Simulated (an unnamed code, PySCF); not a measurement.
Wanted: the gas-phase enthalpy of formation of CN(C)C(=O)N(C)C [1,1,3,3-tetramethylurea] at 298 K. Reaction (SMILES): CN(C)C(=O)N(C)C + 2 C (CH4) + 4 N (NH3) → C=O (CH2O) + 6 CN (CH5N) [methanamine]; bond separation energy.

Geometries: B3LYP-D3(BJ)/def2-TZVP minima from the unnamed code, one conformer each, not searched for the lowest. Cores are frozen in the correlated levels unless marked. UHF or UKS for open shells. Spin-orbit coupling is left out. Non-relativistic. Basis-set limits of correlation are two-point, X^-3; Hartree-Fock from the larger set. The bracket is a focal-point correction in the basis named. Thermal terms are rigid-rotor harmonic-oscillator values from B3LYP-D3(BJ) frequencies (PySCF) at 298.15 K and 1 atm. 1 Eh = 627.5095 kcal/mol. PBE is always shown; the other two functionals were drawn at random. The atomisation route leaves out scalar relativity and anharmonic zero-point terms, the atoms' spin-orbit terms, and in the frozen-core level the core correlation. Atomic data: G2/97 table in ASE.

Tabulated enthalpies of formation of the partners: C (CH4) -17.8 kcal/mol, ATcT 1.112; C=O (CH2O) -26.1 kcal/mol, ATcT 1.112; CN (CH5N) -5.0 kcal/mol, ATcT 1.112; N (NH3) -10.9 kcal/mol, ATcT 1.112.

```json
[
 {"level": "PBE/def2-TZVPD (unnamed code)", "computed ΔH of the reaction (kcal/mol)": "68.1", "ΔHf by atomisation and measured atoms (kcal/mol)": "-94.0"},
 {"level": "B3LYP-D3(BJ)/def2-TZVPD (unnamed code + dftd3)", "computed ΔH of the reaction (kcal/mol)": "70.1", "ΔHf by atomisation and measured atoms (kcal/mol)": "-56.6"},
 {"level": "wB97X-V/def2-TZVPD (unnamed code)", "computed ΔH of the reaction (kcal/mol)": "69.9", "ΔHf by atomisation and measured atoms (kcal/mol)": "-56.0"},
 {"level": "RI-MP2/CBS(cc-pVTZ,cc-pVQZ)+[CCSD(T)-MP2]/cc-pVTZ (unnamed code)", "computed ΔH of the reaction (kcal/mol)": "71.4", "ΔHf by atomisation and measured atoms (kcal/mol)": "-47.6"}
]
```

Derive ΔHf from the reaction at each level, and compare how far the levels part by the two routes.


The partners sum to 23.1 kcal/mol (products minus other reactants), so ΔHf = (23.1 - ΔH):
- PBE/def2-TZVPD: -45.0
- B3LYP-D3(BJ)/def2-TZVPD: -47.0
- wB97X-V/def2-TZVPD: -46.8
- RI-MP2/CBS(cc-pVTZ,cc-pVQZ)+[CCSD(T)-MP2]/cc-pVTZ: -48.3
All levels span 3.3 kcal/mol by the reaction and 46.4 by atomisation; without PBE they span 1.5 and 9.0. The target has no sound value in the tables used.
